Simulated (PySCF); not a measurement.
Geometries of 3 isomers of C5H9Cl, from PBE0-D3(BJ)/def2-SVP geometry optimisation, gas phase (PySCF). One conformer each, no zero-point energy, no frequencies.

Task: Which isomer lies lowest at this level?
A.
```xyz
15
angstrom
C     -0.212    1.217   -0.939
C      0.197    0.194    0.121
C     -0.900   -0.848    0.339
C      1.489   -0.471   -0.258
C      2.606   -0.388    0.464
Cl     4.088   -1.158    0.020
H      0.561    1.988   -1.070
H     -0.370    0.729   -1.915
H     -1.153    1.716   -0.660
H      0.358    0.730    1.073
H     -0.621   -1.564    1.126
H     -1.086   -1.420   -0.585
H     -1.847   -0.367    0.629
H      1.499   -1.054   -1.186
H      2.673    0.174    1.399
```
B.
```xyz
15
angstrom
C     -2.461    0.027    0.186
C     -1.433    0.233   -0.922
C     -0.042   -0.088   -0.486
C      1.035    0.702   -0.532
C      2.408    0.340   -0.078
Cl     0.931    2.328   -1.173
H     -2.453   -1.012    0.555
H     -2.254    0.686    1.043
H     -3.478    0.246   -0.172
H     -1.469    1.269   -1.289
H     -1.691   -0.412   -1.782
H      0.125   -1.088   -0.064
H      2.421   -0.680    0.332
H      3.123    0.396   -0.914
H      2.759    1.039    0.698
```
C.
```xyz
15
angstrom
Cl     1.990    0.122   -1.396
C      1.176   -0.418    0.128
C      0.573    0.779    0.844
C     -0.713    1.083    0.061
C     -1.112   -0.246   -0.624
C     -0.041   -1.265   -0.209
H      1.949   -0.946    0.701
H      0.337    0.463    1.875
H      1.267    1.628    0.911
H     -1.504    1.472    0.719
H     -0.518    1.859   -0.694
H     -1.112   -0.126   -1.717
H     -2.120   -0.581   -0.341
H     -0.341   -1.794    0.713
H      0.171   -2.028   -0.971
```

Result: C. That is chlorocyclopentane (`ClC1CCCC1`), 16.2 kcal/mol below the next.

```tsv
SMILES	atoms numbered as above	E (Eh)	relative (kcal/mol)	relative (kJ/mol)	dipole (D)
ClC1CCCC1	[Cl:1][CH:2]1[CH2:3][CH2:4][CH2:5][CH2:6]1	-655.49845	0.0	0.0	1.99
CC/C=C(/C)Cl	[CH3:1][CH2:2]/[CH:3]=[C:4](/[CH3:5])[Cl:6]	-655.47271	16.2	67.6	1.45
CC(C)/C=C/Cl	[CH3:1][CH:2]([CH3:3])/[CH:4]=[CH:5]/[Cl:6]	-655.46479	21.1	88.4	1.83
```

As drawn, the highest has a C=C bond outside aromatic rings, which the lowest lacks.

Run times: 3 timed runs behind this (PBE0-D3(BJ)/def2-SVP geometry optimisation; inputs of 15 atoms) took 33 to 44 s of wall time each, on one thread of Arm Neoverse V2 (where recorded). Some hosts were shared, so the times are rough.
